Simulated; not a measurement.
`NCNCN` + `C#CNC` → `C#CN(C)CN` + `NCN`  (substitution at a C–N bond)

Isolated molecules relaxed with PBE0-D4/def2-TZVP; ΔE leaves out vibrations. CCSD(T)/CBS adds triple-zeta CCSD(T) − MP2 to the extrapolated MP2 energy (def2 sets, frozen cores). Functionals use def2-TZVPP. One conformer a species, not always the lowest.

Is it downhill or uphill in electronic energy at CCSD(T)/CBS, and by how much? (An estimate is asked.)

The calculation gave: Downhill: ΔE = -15.2 kJ/mol.

What do these levels give: PBE0-D4, ωB97X-V, ωB97M-V, B2PLYP, MP2/def2-QZVPP, HF/CBS(def2)? (An estimate is asked.)

The program gave: PBE0-D4 -13.7, ωB97X-V -13.2, ωB97M-V -13.8, B2PLYP -13.3, MP2/def2-QZVPP -19.2, HF/CBS(def2) -6.6 kJ/mol.

Largest T1 diagnostic among the species: 0.012.

The D4 term adds −4.8 kJ/mol with B3LYP and −2.7 kJ/mol with PBE0; it sums over pairs of atoms, weighted by their polarisabilities, and B3LYP, whose exchange is more repulsive, gets the larger term. In def2-TZVPP, CCSD(T) changes the Hartree–Fock value by −8.9 kJ/mol (the triples alone add −2.1 kJ/mol) and MP2 changes it by −12.7 kJ/mol.

B3LYP here is the variant with VWN-RPA as its local correlation; programs differ in this.

Wall-clock times of runs on species here (9 to 14 atoms): PBE0-D4/def2-TZVPP single point (4 runs), 1.9 to 3.3 s each; CCSD(T)/def2-TZVPP single point (4 runs), 27 s to 16 min each. They ran on 2 to 4 threads of Arm Neoverse V1 or Arm Neoverse V2 (where recorded). Some hosts were shared, so the times are rough. The program was a development build.
